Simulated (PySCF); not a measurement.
Property card for sec-butylamine (`C[C@H](CC)N`)

Compound: sec-butylamine, C₄H₁₁N.
Numbering: `[CH3:1][CH2:2][C@@H:3]([CH3:4])[NH2:5]` (hydrogens: H6, H7, H8 on C1; H9, H10 on C2; H11 on C3; H12, H13, H14 on C4; H15, H16 on N5)

Among its groups: amine.

**PBE0-D3(BJ)/def2-TZVP geometry optimisation, gas phase (PySCF)**

```
Point group                  : C1
Rotational constants A, B, C : 6.309, 3.841, 3.132 GHz
```

From PBE0/pcSseg-2 ground state and GIAO shieldings, non-relativistic (PySCF):

```
Dipole moment                                               : 1.19 D
HOMO energy                                                 : -6.85 eV
LUMO energy                                                 : 0.49 eV
HOMO–LUMO gap                                               : 7.34 eV
Lowest Hirshfeld atomic charge                              : -0.24 e on N5
Highest Hirshfeld atomic charge                             : +0.11 e on H16
13C chemical shifts (computed TMS as zero) by class         : 51.1 (C3), 33.4 (C2), 26.8 (C4), 6.2 (C1) ppm
1H chemical shifts (computed TMS as zero) by class          : 3.00 (H11), 1.84 (H9), 1.40 (H10), 1.04 (H12/H13/H14), 0.81 (H6/H7/H8), 0.56 (H15/H16) ppm
Isotropic shieldings of nuclei other than C and H, by class : 211 (N5) ppm
Mayer bond orders between heavy atoms                       : C1–C2 0.96, C2–C3 0.95, C3–C4 1.00, C3–N5 0.96
```

Monoisotopic mass from the formula: 73.0891 u.

The dipole equals about 4.0 × 10⁻³⁰ C·m (1 D = 3.33564 × 10⁻³⁰ C·m). The rotational constants make it an asymmetric top with κ = (2B − A − C)/(A − C) = -0.55, nearer the prolate limit (−1). With B = h/(8π²I), that is 505.379 GHz u Å² over I, the principal moments of inertia are 80.1, 131.6 and 161.4 u Å² (most abundant isotopes).

Geometry: PBE0-D3(BJ)/def2-TZVP, one conformer, isolated molecule. NMR classes are plain means over equivalent atoms (diastereotopic ones count apart unless rotation or inversion swaps them), as if these changed places fast; in this geometry the members of some classes differ.

The values belong to the conformer `[CH3:1][CH2:2][C@@H:3]([CH3:4])[NH2:5]`: C1–C2–C3–C4 -65°, H–N5–C3–C2 -71°, H–N5–C3–C2 173°.

Wall times with 16 atoms in the input: PBE0/pcSseg-2 NMR shielding, 57 s; PBE0-D3(BJ)/def2-TZVP geometry optimisation, 3 min. They ran on one thread of Arm Neoverse V1. This isn't a like-for-like benchmark. The hosts were shared, so the times are rough.
